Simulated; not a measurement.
Job for the program: R-CCSD(T)/def2-TZVPP on HF, 2S+1 = 1, a spin state set in the input, which need not be the lowest, a point of a bond scan (R = 0.918 Å).

Input:
```yaml
crystal:
  periodic: [false, false, false]
  atoms:
    - {symbol: H, position_ang: [0.00000000, 0.00000000, 0.00000000]}
    - {symbol: F, position_ang: [0.00000000, 0.00000000, 0.91783500]}
basis:
  gaussian:
    orbitals: def2-TZVPP
magnetization: {spin_polarized: false}
correlation: {method: ccsd_t, electrons: valence}
output: {orbitals: {seedname: ./end}}
```

The head of its log:

```
Functional definition: HF
[...]
integrals: 0.01 GiB planned
287 factors; integrals over basis functions are off by at most 1.0e-3 eV
mean field: 0.06 GiB planned
mean field evaluation 1: about -2721.9732 eV, gradient 2.5e1 eV
mean field evaluation 2: about -2721.9733 eV, gradient 2.5e1 eV
mean field evaluation 4: about -2722.9113 eV, gradient 1.2e0 eV
mean field evaluation 8: about -2722.9158 eV, gradient 4.1e-5 eV
mean field evaluation 16: about -2722.9153 eV, gradient 3.4e-1 eV
mean field -2722.91579070 eV, -100.0653096496 hartree, gradient 4.5e-6 eV, S^2 0.000000; 0 other end points of the search recorded, 0 dependent functions left out
1 core orbitals not correlated
reference -2722.91579070 eV, -100.0653096496 hartree; 4, 4 occupied and 40, 40 virtual orbitals, 287 factors
```

Question: Predict the final total energy.

Answer: -100.3445 hartree (reference determinant -100.0653, T1 diagnostic 0.008).
